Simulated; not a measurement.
Input:

Input:
```yaml
crystal:
  periodic: [false, false, false]
  atoms:
    - {symbol: S, position_ang: [-0.00745418, 0.00930076, 1.18886061]}
    - {symbol: C, position_ang: [-0.00314603, 1.23475990, -0.01554078]}
    - {symbol: C, position_ang: [0.00321953, -1.23485160, 0.00381953]}
    - {symbol: C, position_ang: [0.00610781, 0.70120956, -1.27203811]}
    - {symbol: C, position_ang: [0.00977370, -0.72102529, -1.26088861]}
    - {symbol: H, position_ang: [-0.00764255, 2.27441778, 0.26701165]}
    - {symbol: H, position_ang: [0.00407084, -2.26996127, 0.30263693]}
    - {symbol: H, position_ang: [0.01016329, 1.29868792, -2.17207880]}
    - {symbol: H, position_ang: [0.01694535, -1.33251200, -2.15145173]}
basis:
  gaussian:
    orbitals: def2-TZVPD
hamiltonian:
  xc: {name: CAM-B3LYP}
magnetization: {spin_polarized: true, initial_magnetization: 2}
```

Which total energy does the run end on?

-552.85683 Eh (CAM-B3LYP/def2-TZVPD). The basis has 230 functions.

This state (charge 0, triplet) is run at the relaxed geometry of the species with charge 0 and multiplicity 1, and is a spin state other than that species' own.
